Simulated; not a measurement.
Program: an electronic-structure code. Geometries: PBE0-D4/def2-TZVP. ΔE: electronic, gas phase. CCSD(T)/CBS is the MP2 limit (def2-TZVPP, def2-QZVPP) plus CCSD(T) − MP2 in def2-TZVPP, frozen cores. This one scheme is used for every species. Functionals use def2-TZVPP. B3LYP here is the variant with VWN-RPA as its local correlation; programs differ in this. HSE06 is defined as in plane-wave codes. One conformer a species, not always the lowest.

Consider the substitution at a C–C bond: `COCCC#N` + `C=N` → `C=NC#N` + `CCOC`.

`COCCC#N`:

Cartesian coordinates in Å:
```
C -0.154 -1.948 0.642
O -0.589 -0.673 0.250
C 0.389 0.037 -0.448
C -0.143 1.432 -0.727
C -0.313 2.217 0.486
N -0.426 2.842 1.443
H -0.975 -2.421 1.178
H 0.719 -1.887 1.305
H 0.110 -2.567 -0.227
H 1.322 0.097 0.132
H 0.621 -0.452 -1.406
H 0.545 1.964 -1.390
H -1.106 1.359 -1.238
```

`C=N`:

```xyz
5

C    -0.337   -0.075    0.181
N     0.401   -0.039   -0.840
H    -0.031    0.232    1.188
H    -1.362   -0.436    0.077
H     1.330    0.316   -0.606
```

`C=NC#N`:

Cartesian coordinates in Å:
```
C 0.854 -0.047 -0.409
N 0.019 0.693 0.195
C -1.154 0.195 0.591
N -2.192 -0.138 0.974
H 0.674 -1.100 -0.636
H 1.798 0.396 -0.715
```

`CCOC`:

Cartesian coordinates in Å:
```
C -1.465 -0.812 -0.647
C -0.527 0.135 0.058
O 0.794 -0.295 -0.149
C 1.729 0.536 0.476
H -1.351 -1.825 -0.258
H -1.256 -0.831 -1.719
H -2.501 -0.499 -0.502
H -0.747 0.166 1.137
H -0.652 1.160 -0.325
H 2.721 0.135 0.268
H 1.675 1.566 0.095
H 1.580 0.565 1.565
```

```json
{"level": "LDA (SPW92)", "ΔE (kJ/mol)": "10.6", "difference from CCSD(T)/CBS": "-23.6"}
{"level": "PBE-D4", "ΔE (kJ/mol)": "13.9", "difference from CCSD(T)/CBS": "-20.3"}
{"level": "revPBE-D4", "ΔE (kJ/mol)": "13.8", "difference from CCSD(T)/CBS": "-20.4"}
{"level": "BLYP-D4", "ΔE (kJ/mol)": "14.7", "difference from CCSD(T)/CBS": "-19.5"}
{"level": "r2SCAN-D4", "ΔE (kJ/mol)": "16.6", "difference from CCSD(T)/CBS": "-17.6"}
{"level": "B97M-V", "ΔE (kJ/mol)": "17.8", "difference from CCSD(T)/CBS": "-16.4"}
{"level": "PBE0-D4", "ΔE (kJ/mol)": "21.4", "difference from CCSD(T)/CBS": "-12.8"}
{"level": "B3LYP-D4", "ΔE (kJ/mol)": "20.6", "difference from CCSD(T)/CBS": "-13.6"}
{"level": "r2SCAN0-D4", "ΔE (kJ/mol)": "22.7", "difference from CCSD(T)/CBS": "-11.5"}
{"level": "HSE06-D4", "ΔE (kJ/mol)": "21.0", "difference from CCSD(T)/CBS": "-13.2"}
{"level": "BHLYP-D4", "ΔE (kJ/mol)": "27.7", "difference from CCSD(T)/CBS": "-6.5"}
{"level": "CAM-B3LYP-D4", "ΔE (kJ/mol)": "26.1", "difference from CCSD(T)/CBS": "-8.1"}
{"level": "ωB97X-V", "ΔE (kJ/mol)": "30.1", "difference from CCSD(T)/CBS": "-4.1"}
{"level": "ωB97M-V", "ΔE (kJ/mol)": "32.2", "difference from CCSD(T)/CBS": "-2.0"}
{"level": "B2PLYP", "ΔE (kJ/mol)": "24.5", "difference from CCSD(T)/CBS": "-9.7"}
{"level": "PBE", "ΔE (kJ/mol)": "12.7", "difference from CCSD(T)/CBS": "-21.5"}
{"level": "revPBE", "ΔE (kJ/mol)": "12.8", "difference from CCSD(T)/CBS": "-21.4"}
{"level": "r2SCAN", "ΔE (kJ/mol)": "16.0", "difference from CCSD(T)/CBS": "-18.2"}
{"level": "PBE0", "ΔE (kJ/mol)": "20.2", "difference from CCSD(T)/CBS": "-14.0"}
{"level": "B3LYP", "ΔE (kJ/mol)": "18.7", "difference from CCSD(T)/CBS": "-15.5"}
{"level": "r2SCANh", "ΔE (kJ/mol)": "18.6", "difference from CCSD(T)/CBS": "-15.6"}
{"level": "r2SCAN0", "ΔE (kJ/mol)": "22.0", "difference from CCSD(T)/CBS": "-12.2"}
{"level": "BHLYP", "ΔE (kJ/mol)": "26.1", "difference from CCSD(T)/CBS": "-8.1"}
{"level": "LC-ωPBE", "ΔE (kJ/mol)": "29.1", "difference from CCSD(T)/CBS": "-5.1"}
{"level": "RPA@PBE/def2-TZVPP", "ΔE (kJ/mol)": "34.5", "difference from CCSD(T)/CBS": "0.3"}
{"level": "HF/def2-SVP", "ΔE (kJ/mol)": "30.7", "difference from CCSD(T)/CBS": "-3.5"}
{"level": "MP2/def2-SVP", "ΔE (kJ/mol)": "28.3", "difference from CCSD(T)/CBS": "-5.9"}
{"level": "CCSD/def2-SVP", "ΔE (kJ/mol)": "32.1", "difference from CCSD(T)/CBS": "-2.1"}
{"level": "CCSD(T)/def2-SVP", "ΔE (kJ/mol)": "28.9", "difference from CCSD(T)/CBS": "-5.3"}
{"level": "HF/def2-TZVPP", "ΔE (kJ/mol)": "34.0", "difference from CCSD(T)/CBS": "-0.2"}
{"level": "MP2/def2-TZVPP", "ΔE (kJ/mol)": "32.9", "difference from CCSD(T)/CBS": "-1.3"}
{"level": "SCS-MP2/def2-TZVPP", "ΔE (kJ/mol)": "34.1", "difference from CCSD(T)/CBS": "-0.1"}
{"level": "CCSD/def2-TZVPP", "ΔE (kJ/mol)": "36.2", "difference from CCSD(T)/CBS": "2.0"}
{"level": "CCSD(T)/def2-TZVPP", "ΔE (kJ/mol)": "33.2", "difference from CCSD(T)/CBS": "-1.0"}
{"level": "HF/def2-QZVPP", "ΔE (kJ/mol)": "34.3", "difference from CCSD(T)/CBS": "0.1"}
{"level": "MP2/def2-QZVPP", "ΔE (kJ/mol)": "33.5", "difference from CCSD(T)/CBS": "-0.7"}
{"level": "SCS-MP2/def2-QZVPP", "ΔE (kJ/mol)": "34.8", "difference from CCSD(T)/CBS": "0.6"}
{"level": "HF/CBS(def2)", "ΔE (kJ/mol)": "34.3", "difference from CCSD(T)/CBS": "0.1"}
{"level": "MP2/CBS(def2)", "ΔE (kJ/mol)": "33.8", "difference from CCSD(T)/CBS": "-0.4"}
{"level": "CCSD/CBS(def2)", "ΔE (kJ/mol)": "37.2", "difference from CCSD(T)/CBS": "3.0"}
{"level": "CCSD(T)/CBS", "ΔE (kJ/mol)": "34.2", "difference from CCSD(T)/CBS": "0"}
```

(1) What do rigid-rotor, harmonic-oscillator terms from PBE0-D4/def2-TZVP frequencies (298.15 K, 1 bar) make of the CCSD(T)/CBS value? (Best estimate.)

Largest T1 diagnostic among the species: 0.016.

Answers

(1) The calculation gave: ΔZPE = -0.9 kJ/mol, ΔH = +32.3 kJ/mol, ΔS = -1 J/(mol·K), ΔG = +32.6 kJ/mol.

From PBE to PBE0 (25 % exact exchange), in def2-TZVPP and without D4, ΔE moves by +7.5 kJ/mol. Leaving LDA and LC-ωPBE aside and taking each functional with its dispersion term where it has one, the values spread over 18.4 kJ/mol, from revPBE-D4 to ωB97M-V. At CCSD(T), def2-SVP lies −5.3 kJ/mol from the extrapolated value and def2-TZVPP −1.0 kJ/mol.

CCSD(T)/CBS has its own doubt, a few kJ/mol and more with outer-core shells, so smaller differences from it don't rank the levels.

Wall-clock times of runs on species here (5 to 13 atoms): revPBE-D4/def2-TZVPP single point (4 runs), 1.1 to 3.7 s each; PBE0-D4/def2-TZVPP single point (4 runs), 0.8 to 4.3 s each; B3LYP-D4/def2-TZVPP single point (4 runs), 0.95 to 8 s each; wB97X-V/def2-TZVPP single point (4 runs), 3 to 14 s each; PBE0-D4/def2-TZVP relaxation (4 runs), 8.5 to 31 s each; CCSD(T)/def2-TZVPP single point (4 runs), 2.5 s to 2.8 min each. They ran on 2 to 4 threads of Arm Neoverse V2 or Intel Xeon 6975P-C (where recorded). Some hosts were shared with other jobs. The program was a development build.
